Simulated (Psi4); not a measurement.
# B3LYP/6-31G(d) (spherical functions) run of Si2H6O (disiloxane)

What is the vertical singlet–triplet gap of Si2H6O (disiloxane) at B3LYP/6-31G* (spherical functions)? 

Program for the calculation: Psi4 1.11.

1 further run of the same task is left out (set aside as unsound or not needed).

### 1 The molecule

Si2H6O: 9 atoms, total charge 0, spin state singlet. As SMILES, `[SiH3]O[SiH3]`. The shape is that of a PBE0-D4/def2-TZVP optimisation.

Bond lengths: Si1–O2 1.634 Å, O2–Si3 1.634 Å, Si1–H4 1.487 Å, Si1–H5 1.483 Å, Si1–H6 1.487 Å, Si3–H7 1.483 Å, Si3–H8 1.486 Å, Si3–H9 1.487 Å. Some angles: Si1–O2–Si3 147.2°, O2–Si1–H4 110.2°, O2–Si1–H5 108.3°, O2–Si1–H6 110.2°, O2–Si3–H7 108.3°, O2–Si3–H8 110.2°, O2–Si3–H9 110.2°, H4–Si1–H5 109.6°, H4–Si1–H6 109.0°, H5–Si1–H6 109.6°.

### 2 Energy and forces at B3LYP/6-31G(d) (spherical functions)

Input file h6osi2.xyz:

```xyz
9
H6OSi2
Si    -0.710290     1.052660    -0.919520
O      0.425550     0.090990    -0.245380
Si     0.775570    -1.038810     0.881750
H     -1.787270     0.226580    -1.525660
H     -0.060640     1.872420    -1.970220
H     -1.306170     1.942760     0.111330
H      2.224270    -1.343130     0.800010
H     -0.009310    -2.275600     0.628780
H      0.448290    -0.527870     2.238910
```

Input file job.py:

```python
import psi4

psi4.set_memory(1600000000)
psi4.set_num_threads(1)
psi4.set_output_file('output.dat', False)

with open('h6osi2.xyz') as f:
    atoms = ''.join(f.readlines()[2:])
m = psi4.geometry('0 1\n' + atoms + 'symmetry c1\nno_reorient\nno_com')

psi4.set_options({
    'basis': '6-31G*',
    'puream': True,
    'e_convergence': 1e-09,
    'd_convergence': 1e-08,
    'scf_type': 'pk',
    'dft_radial_points': 99,
    'dft_spherical_points': 590,
})

result, w = psi4.gradient('b3lyp', molecule=m, return_wfn=True)
psi4.oeprop(w, 'MAYER_INDICES', 'DIPOLE', 'LOWDIN_CHARGES')
print('gradient / Eh bohr^-1')
print(result.np.round(6))
print(f'energy = {w.energy():.10f} Eh')
for k, v in sorted(psi4.core.scalar_variables().items()):
    print(f'{k:45s} {v:18.10f}')
```

On the command line:

```console
$ python job.py
```

output.dat (excerpt; [...] marks lines left out):

```text
[...]
  Running in c1 symmetry.
[...]
  Nuclear repulsion =  159.419028914662164
[...]
  Multiplicity = 1
[...]
  Nalpha       = 21
  Nbeta        = 21
[...]
    Number of basis functions: 62
[...]
   @RKS iter   1:  -657.68774326385801   -3.93484e-01   1.08966e-02 DIIS/ADIIS
[...]
   @RKS iter  10:  -657.87625503344509    0.00000e+00   1.83263e-09 DIIS
[...]
    Orbital Energies [Eh]
    ---------------------
    Doubly Occupied:
       1A    -66.142959     2A    -66.142956     3A    -19.142742
       4A     -5.301553     5A     -5.301531     6A     -3.661251
       7A     -3.661233     8A     -3.658651     9A     -3.658644
      10A     -3.658626    11A     -3.658621    12A     -0.997491
      13A     -0.595584    14A     -0.508357    15A     -0.433934
      16A     -0.410304    17A     -0.409175    18A     -0.350275
      19A     -0.349947    20A     -0.309787    21A     -0.305411
[...]
  @RKS Final Energy:  -657.87625503344509
   => Energetics <=
    Nuclear Repulsion Energy =            159.4190289146621637
    One-Electron Energy =               -1226.8849915031883029
    Two-Electron Energy =                 452.1721876237627384
    DFT Exchange-Correlation Energy =     -42.5824800686817682
    Empirical Dispersion Energy =           0.0000000000000000
    VV10 Nonlocal Energy =                  0.0000000000000000
    Total Energy =                       -657.8762550334450907
[...]
  -Total Gradient:
     Atom            X                  Y                   Z
    ------   -----------------  -----------------  -----------------
       1        0.005999929728    -0.005835192254     0.004417474118
       2       -0.005186695506    -0.001133643042     0.002969184969
       3       -0.002793524479     0.006540064581    -0.006251590738
       4        0.001110193210    -0.000433257412     0.000676478364
       5        0.000580148858    -0.000735069598     0.000604799305
       6        0.000964753137    -0.000964347696     0.000167507707
       7       -0.000474605067     0.000750492548    -0.000673915676
       8       -0.000030636633     0.001175144190    -0.000706450895
       9       -0.000171303475     0.000634891494    -0.001203116003
[...]
 Multipole Moments:
 ------------------------------------------------------------------------------------
     Multipole            Electronic (a.u.)      Nuclear  (a.u.)        Total (a.u.)
 ------------------------------------------------------------------------------------
 L = 1.  Multiply by 2.5417464519 to convert [e a0] to [Debye]
 Dipole X            :         -7.3711144            7.2329078           -0.1382066
 Dipole Y            :         -1.5731269            1.5438684           -0.0292585
 Dipole Z            :          4.2537809           -4.1737814            0.0799995
 Magnitude           :                                                    0.1623485
[...]
```

On the terminal:

```text
gradient / Eh bohr^-1
[[ 6.000e-03 -5.835e-03  4.417e-03]
 [-5.187e-03 -1.134e-03  2.969e-03]
 [-2.794e-03  6.540e-03 -6.252e-03]
 [ 1.110e-03 -4.330e-04  6.760e-04]
 [ 5.800e-04 -7.350e-04  6.050e-04]
 [ 9.650e-04 -9.640e-04  1.680e-04]
 [-4.750e-04  7.500e-04 -6.740e-04]
 [-3.100e-05  1.175e-03 -7.060e-04]
 [-1.710e-04  6.350e-04 -1.203e-03]]
energy = -657.8762550334 Eh
CURRENT ENERGY                                   -657.8762550334
CURRENT REFERENCE ENERGY                         -657.8762550334
DD SOLVATION ENERGY                                 0.0000000000
DFT FUNCTIONAL TOTAL ENERGY                      -657.8762550334
DFT TOTAL ENERGY                                 -657.8762550334
DFT VV10 ENERGY                                     0.0000000000
DFT XC ENERGY                                     -42.5824800687
GRID ELECTRONS ALPHA                               20.9999997310
GRID ELECTRONS BETA                                20.9999997310
GRID ELECTRONS TOTAL                               41.9999994621
NUCLEAR REPULSION ENERGY                          159.4190289147
ONE-ELECTRON ENERGY                             -1226.8849915032
PCM POLARIZATION ENERGY                             0.0000000000
PE ENERGY                                           0.0000000000
SCF ITERATION ENERGY                             -657.8762550334
SCF ITERATIONS                                     10.0000000000
SCF TOTAL ENERGY                                 -657.8762550334
TWO-ELECTRON ENERGY                               452.1721876238
XC GRID RADIAL POINTS                              99.0000000000
XC GRID SPHERICAL POINTS                          590.0000000000
XC GRID TOTAL POINTS                           499365.0000000000
```

Run time: 22 s. Hardware: 1 thread of Intel Xeon Platinum 8259CL at 2.50GHz (Skylake/Cascade Lake), shared host; peak memory 1 GiB.

### 3 The triplet, same level

Input file job.inp:

```
memory 1.6 GB

molecule geom {
  0 3
  Si    -1.34225357     1.98923910    -1.73764097
  O      0.80417295     0.17194618    -0.46370100
  Si     1.46561489    -1.96306640     1.66626601
  H     -3.37745081     0.42817415    -2.88307956
  H     -0.11459299     3.53836099    -3.72317621
  H     -2.46830357     3.67128433     0.21038321
  H      4.20326113    -2.53814785     1.51179980
  H     -0.01759335    -4.30026077     1.18822199
  H      0.84714532    -0.99752973     4.23092672
  units au
  symmetry c1
}

set {
  basis                6-31G*
  reference            uks
  puream               true
  e_convergence        1e-09
  d_convergence        1e-08
  scf_type             pk
  dft_radial_points    99
  dft_spherical_points 590
  maxiter              100
}

result, w = gradient("b3lyp", return_wfn=True)
oeprop(w, "WIBERG_LOWDIN_INDICES", "DIPOLE", "LOWDIN_CHARGES", title="B3LYP")
```

On the command line:

```console
$ psi4 job.inp job.out -n 1
```

job.out (excerpt; [...] marks lines left out):

```text
[...]
  Running in c1 symmetry.
[...]
  Nuclear repulsion =  159.419028903609188
[...]
  Multiplicity = 3
[...]
  Nalpha       = 22
  Nbeta        = 20
[...]
    Number of basis functions: 62
[...]
   @UKS iter   1:  -657.39243057702333   -9.81715e-02   1.11950e-02 ADIIS/DIIS
[...]
   @UKS iter  17:  -657.62131072121042   -2.27374e-12   6.56508e-09 DIIS
[...]
   @S^2 Observed:                2.005872871E+00
[...]
  @UKS Final Energy:  -657.62131072121042
   => Energetics <=
    Nuclear Repulsion Energy =            159.4190289036091883
    One-Electron Energy =               -1225.7186962598989339
    Two-Electron Energy =                 451.1573621345536935
    DFT Exchange-Correlation Energy =     -42.4790054994742761
    Empirical Dispersion Energy =           0.0000000000000000
    VV10 Nonlocal Energy =                  0.0000000000000000
    Total Energy =                       -657.6213107212103068
[...]
  -Total Gradient:
     Atom            X                  Y                   Z
    ------   -----------------  -----------------  -----------------
       1        0.031497976512    -0.045423697251     0.035471703261
       2       -0.025176263064    -0.004495160792     0.015552390081
       3       -0.030711837778     0.042115490525    -0.039965105226
       4        0.005179343988     0.004593838003    -0.001786764025
       5       -0.000136874904     0.002584450711    -0.002009141086
       6        0.004223818626     0.000832407448    -0.005290440214
       7        0.002654512544    -0.001338981771     0.001378013633
       8        0.006731105499     0.002416663133     0.000100549430
       9        0.005735513535    -0.001286097983    -0.003450237106
[...]
 Multipole Moments:
 ------------------------------------------------------------------------------------
     Multipole            Electronic (a.u.)      Nuclear  (a.u.)        Total (a.u.)
 ------------------------------------------------------------------------------------
 L = 1.  Multiply by 2.5417464519 to convert [e a0] to [Debye]
 Dipole X            :          0.7427709           -1.0486308           -0.3058599
 Dipole Y            :          0.1342262           -0.2239048           -0.0896785
 Dipole Z            :         -0.4568123            0.6050292            0.1482169
 Magnitude           :                                                    0.3515121
[...]
```

It took 44 s on 1 thread of Intel Xeon Platinum 8259CL at 2.50GHz (Skylake/Cascade Lake), shared host; peak memory 1 GiB.

### 4 Outcome

Level: B3LYP/6-31G* (spherical functions).

```
                                        quantity          value
                           singlet: total energy  -657.87626 Eh
                          singlet: dipole moment         0.41 D
                            singlet: HOMO energy       -8.31 eV
                            singlet: LUMO energy        0.04 eV
                          singlet: HOMO–LUMO gap        8.35 eV
               singlet: largest force on an atom     0.487 eV/Å
                           triplet: total energy  -657.62131 Eh
                          triplet: dipole moment         0.89 D
     triplet: HOMO energy (highest over α and β)       -1.81 eV
                                   triplet: ⟨S²⟩          2.006
               triplet: largest force on an atom     3.378 eV/Å
vertical energy of the triplet above the singlet       6.937 eV
```

At this shape the triplet lies 6.94 eV (160 kcal/mol) above the singlet. The largest force (singlet) is 0.49 eV/Å: the shape isn't a stationary point for this species at this level.
